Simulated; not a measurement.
Ideal-gas functions of BH3O2, SMILES `OBO` at 600 K and 1 bar, from a frequency run at PBE0-D4/def2-TZVP.

Molar mass 45.83 g/mol, point group C2v (symmetry number 2), electronic degeneracy 1, moments of inertia 7.276, 50.221, 57.497 u Å². Harmonic wavenumbers (cm⁻¹, unscaled): 500, 509, 578, 933, 956, 994, 1118, 1252, 1492, 2566, 3926, 3928.

Use S(trans) = R[1.5 ln M + 2.5 ln T − 1.1517]; rotational temperatures θ = 24.2544 K / I; S(rot) = R[ln(√π/σ · √(T³/θAθBθC)) + 1.5]; for each mode x = 1.438777 ν̃/T, S = R[x/(eˣ − 1) − ln(1 − e⁻ˣ)] and H = RT x/(eˣ − 1); 1 cm⁻¹ = 0.0119627 kJ/mol; R = 8.31446 J/(mol·K).

Task: By hand: the entropy, in J/(mol·K).

Result: Translation 171.1. Rotation: θ = 3.3335, 0.483, 0.4218 K, giving 92.9. Vibration, mode by mode: 7.29, 7.15, 6.24, 3.16, 3.03, 2.82, 2.23, 1.73, 1.09, 0.13, 0.01, 0.01, in all 34.9. Electronic 0.0. Sum 298.9 J/(mol·K).

Task: By hand: H − E and G − E in kJ/mol, counted from the electronic energy.

Result: Zero-point energy ½ × 18752 × 0.0119627 = 112.2; thermal vibration 13.6; translation, rotation and pV give 4 RT = 20.0. H − E = 145.8 kJ/mol, and G − E = 145.8 − 600 × 298.9/1000 = -33.5 kJ/mol.

Vibration gives 12 % of the entropy. The sum counts one conformer and one mirror image; others add a mixing term.

Wall-clock times of runs on this molecule (6 atoms): PBE0-D4/def2-TZVP relaxation, 8 s; PBE0-D4/def2-TZVP vibrational analysis, 11 s. They ran on 2 threads (processor not recorded). The program was a development build.
